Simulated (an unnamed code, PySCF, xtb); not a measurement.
Lewis adducts of B(Cl)3. Isolated molecules, 0 K electronic values unless said otherwise. One relaxed conformer stands for each flexible species; it need not be the lowest. Strings in code marks are SMILES.

Quantity: electronic binding energy of the ligand (relaxed singlet parts, no counterpoise or zero-point term), in kJ/mol.

Level 1: B3LYP-D3(BJ)/def2-TZVP // B3LYP-D3(BJ)/def2-SVP (PySCF)
Level 2: frozen-core MP2/cc-pVTZ // B3LYP-D3(BJ)/def2-SVP (unnamed code)
Level 3: HF/cc-pVTZ // B3LYP-D3(BJ)/def2-SVP (unnamed code)
Level 4: GFN2-xTB (xtb)

```json
[
 {"species": "CH3OH: [B(Cl)3(CH3OH)]", "level 1": "50.8", "level 2": "68.0", "level 3": "28.20", "level 4": "42.8"},
 {"species": "O(CH3)2: [B(Cl)3(O(CH3)2)]", "level 1": "50.1", "level 2": "73.6", "level 3": "15.48", "level 4": "47.9"},
 {"species": "CH3CN: [B(Cl)3(CH3CN)]", "level 1": "32.13", "level 2": "42.5", "level 3": "4.80", "level 4": "58.6"}
]
```
